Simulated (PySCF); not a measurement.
# UCCSD(T)/6-31G(d) (spherical functions) run of H2O+ (SMILES [OH2+])

Aim: the vertical ionisation energy of H2O+ at UCCSD(T)/6-31G* (spherical functions), from 2 runs. The job is set up through a Python script.

The results are computed with PySCF 2.14.0.

4 further runs of the same task are left out: 4 set aside as unsound or not needed.

## (1) The structure to begin with

H2O+ has 3 atoms, charge +1, and is taken as a doublet. SMILES: `[OH2+]`. Geometry: relaxed at GFN2-xTB.

Bond lengths: O1–H2 1.005 Å, O1–H3 1.005 Å. Angles: H2–O1–H3 120.7°.

## (2) The energy at UCCSD(T)/6-31G(d) (spherical functions)

File start.xyz:

```xyz
3

O     -0.257730     0.170410    -0.119700
H      0.490020     0.658280     0.340630
H     -0.232290    -0.828700    -0.220940
```

File run.py:

```python
from pyscf import gto, cc

mol = gto.Mole()
mol.atom = 'start.xyz'
mol.spin = 1
mol.verbose = 4
mol.max_memory = 1860
mol.charge = 1
mol.basis = '6-31g*'
mol.build()

mf = mol.UHF()
mf.conv_tol = 1e-10
mf.kernel()
if not mf.converged:
    mf = mf.newton().run(mf.mo_coeff, mf.mo_occ)

mycc = cc.CCSD(mf, frozen=1)
mycc.kernel()
e_t = mycc.ccsd_t()
energy = mycc.e_tot + e_t
print('E(%s) = %.9f' % ('CCSD(T)', energy))
```

Started as:

```sh
$ OMP_NUM_THREADS=1 python run.py
```

Standard output:

```text
PySCF version 2.14.0

[INPUT] num. atoms = 3
[INPUT] num. electrons = 9
[INPUT] charge = 1
[INPUT] spin (= nelec alpha-beta = 2S) = 1
[INPUT] symmetry False subgroup None
[INPUT] Mole.unit = angstrom
[INPUT] Symbol           X                Y                Z      unit          X                Y                Z       unit  Magmom
[INPUT]  1 O     -0.257730000000   0.170410000000  -0.119700000000 AA   -0.487039114084   0.322028228887  -0.226200217110 Bohr   0.0
[INPUT]  2 H      0.490020000000   0.658280000000   0.340630000000 AA    0.926003595559   1.243968913279   0.643697409811 Bohr   0.0
[INPUT]  3 H     -0.232290000000  -0.828700000000  -0.220940000000 AA   -0.438964481475  -1.566016039427  -0.417516089961 Bohr   0.0

nuclear repulsion = 8.73173348138307
number of shells = 10
number of NR pGTOs = 35
number of NR cGTOs = 18
basis = 6-31g*
ecp = {}

******** <class 'pyscf.scf.uhf.UHF'> ********
method = UHF
initial guess = minao
damping factor = 0
level_shift factor = 0
DIIS = <class 'pyscf.scf.diis.CDIIS'>
diis_start_cycle = 1
diis_space = 8
diis_damp = 0
SCF conv_tol = 1e-10
SCF conv_tol_grad = None
SCF max_cycles = 50
direct_scf = True
direct_scf_tol = 1e-13
number electrons alpha = 5  beta = 4
Set gradient conv threshold to 1e-05
init E= -75.7302926387468
[... the frontier-level lines of each cycle are left out ...]

cycle= 1 E= -75.5631180456259  delta_E= 0.167  |g|= 0.313  |ddm|= 0.915
cycle= 2 E= -75.6058824420291  delta_E= -0.0428  |g|= 0.114  |ddm|= 0.283
cycle= 3 E= -75.6108153867613  delta_E= -0.00493  |g|= 0.0257  |ddm|= 0.0751
cycle= 4 E= -75.6112916099099  delta_E= -0.000476  |g|= 0.00946  |ddm|= 0.0243
cycle= 5 E= -75.6114001957174  delta_E= -0.000109  |g|= 0.00423  |ddm|= 0.0115
cycle= 6 E= -75.6114312639792  delta_E= -3.11e-05  |g|= 0.0011  |ddm|= 0.00841
cycle= 7 E= -75.6114335388902  delta_E= -2.27e-06  |g|= 0.000199  |ddm|= 0.0026
cycle= 8 E= -75.6114335990912  delta_E= -6.02e-08  |g|= 4.04e-05  |ddm|= 0.000435
cycle= 9 E= -75.6114336009586  delta_E= -1.87e-09  |g|= 7.45e-06  |ddm|= 6.39e-05
cycle= 10 E= -75.611433601024  delta_E= -6.55e-11  |g|= 1.31e-06  |ddm|= 1.16e-05
Extra cycle  E= -75.6114336010259  delta_E= -1.88e-12  |g|= 6.18e-07  |ddm|= 1.37e-06
converged SCF energy = -75.6114336010259  <S^2> = 0.75761815  2S+1 = 2.0076037

******** <class 'pyscf.cc.uccsd.UCCSD'> ********
CC2 = 0
CCSD nocc = (np.int64(4), np.int64(3)), nmo = (17, 17)
frozen orbitals 1
max_cycle = 50
direct = 0
conv_tol = 1e-07
conv_tol_normt = 1e-06
diis_space = 6
diis_start_cycle = 0
diis_start_energy_diff = 1e+09
Init t2, MP2 energy = -0.137776376887479
Init E_corr(UCCSD) = -0.137776376887763
cycle = 1  E_corr(UCCSD) = -0.14949777457004  dE = -0.0117213977  norm(t1,t2) = 0.0333822
cycle = 2  E_corr(UCCSD) = -0.152550105345348  dE = -0.00305233078  norm(t1,t2) = 0.0124417
cycle = 3  E_corr(UCCSD) = -0.154324663239015  dE = -0.00177455789  norm(t1,t2) = 0.00632053
cycle = 4  E_corr(UCCSD) = -0.154355064582525  dE = -3.04013435e-05  norm(t1,t2) = 0.00190133
cycle = 5  E_corr(UCCSD) = -0.154350936589309  dE = 4.12799322e-06  norm(t1,t2) = 0.00070173
cycle = 6  E_corr(UCCSD) = -0.15436494466617  dE = -1.40080769e-05  norm(t1,t2) = 0.000251751
cycle = 7  E_corr(UCCSD) = -0.15436417777706  dE = 7.6688911e-07  norm(t1,t2) = 7.59138e-05
cycle = 8  E_corr(UCCSD) = -0.154364275822665  dE = -9.80456049e-08  norm(t1,t2) = 2.16095e-05
cycle = 9  E_corr(UCCSD) = -0.154364361597033  dE = -8.57743687e-08  norm(t1,t2) = 7.98609e-06
cycle = 10  E_corr(UCCSD) = -0.154364313301276  dE = 4.82957572e-08  norm(t1,t2) = 2.17668e-06
cycle = 11  E_corr(UCCSD) = -0.154364320857308  dE = -7.55603158e-09  norm(t1,t2) = 4.99135e-07
UCCSD converged
E(UCCSD) = -75.76579792188323  E_corr = -0.1543643208573078
UCCSD(T) correction = -0.00144739614228931
E(CCSD(T)) = -75.767245318
```

It took 1 s on 1 thread of Intel Xeon Platinum 8259CL at 2.50GHz (Skylake/Cascade Lake), shared host; peak memory 0.12 GiB.

## (3) Singlet [H2O]2+, same level

File calc.py:

```python
from pyscf import gto, scf, cc

mol = gto.Mole()
mol.atom = '''
O     -0.257730     0.170410    -0.119700
H      0.490020     0.658280     0.340630
H     -0.232290    -0.828700    -0.220940
'''
mol.charge = 2
mol.max_memory = 1860
mol.basis = '6-31g*'
mol.spin = 0
mol.verbose = 3
mol.build()

myscf = scf.RHF(mol)
myscf.conv_tol = 1e-10
myscf.kernel()
if not myscf.converged:
    myscf = myscf.newton().run(myscf.mo_coeff, myscf.mo_occ)

mycc = cc.CCSD(myscf, frozen=1)
mycc.kernel()
e_t = mycc.ccsd_t()
energy = mycc.e_tot + e_t
print('Final energy', energy)
```

Started as:

```sh
$ OMP_NUM_THREADS=1 python calc.py
```

Standard output:

```text
converged SCF energy = -74.5963109167567
E(CCSD) = -74.73421694291906  E_corr = -0.1379060261623546
CCSD(T) correction = -0.00306257958393792
Final energy -74.737279522503
```

Wall time 0.78 s (1 thread of Intel Xeon Platinum 8259CL at 2.50GHz (Skylake/Cascade Lake), shared host); peak memory 0.1 GiB.

## (4) Results

At UCCSD(T)/6-31G* (spherical functions), 1 core orbital frozen:

```
                                                                quantity         value
                                              doublet H2O+: total energy  -75.76725 Eh
doublet H2O+: HOMO energy (Hartree–Fock orbitals) (highest over α and β)     -27.28 eV
 doublet H2O+: LUMO energy (Hartree–Fock orbitals) (lowest over α and β)      -8.17 eV
                doublet H2O+: correlation energy (1 core orbital frozen)    -155.8 mEh
                                            doublet H2O+: (T) correction     -1.45 mEh
                         doublet H2O+: ⟨S²⟩ of the reference determinant         0.758
                                             doublet H2O+: T1 diagnostic         0.007
                                           singlet [H2O]2+: total energy  -74.73728 Eh
                    singlet [H2O]2+: HOMO energy (Hartree–Fock orbitals)     -43.52 eV
                    singlet [H2O]2+: LUMO energy (Hartree–Fock orbitals)     -25.26 eV
                  singlet [H2O]2+: HOMO–LUMO gap (Hartree–Fock orbitals)      18.26 eV
             singlet [H2O]2+: correlation energy (1 core orbital frozen)    -141.0 mEh
                                         singlet [H2O]2+: (T) correction     -3.06 mEh
                                          singlet [H2O]2+: T1 diagnostic         0.007
                    vertical ionisation energy (to the singlet dication)     28.027 eV
```

**Reading.** Removing an electron at fixed nuclei costs 28.03 eV (646 kcal/mol). Only the singlet of the ionised species was computed; a triplet could lie lower. The triples (doublet H2O+) make up 0.9 % of the correlation energy. Mulliken charges (singlet [H2O]2+) of the mean-field density run from +0.48 on O1 to +0.76 on H2. The triples (singlet [H2O]2+) make up 2.2 % of the correlation energy.
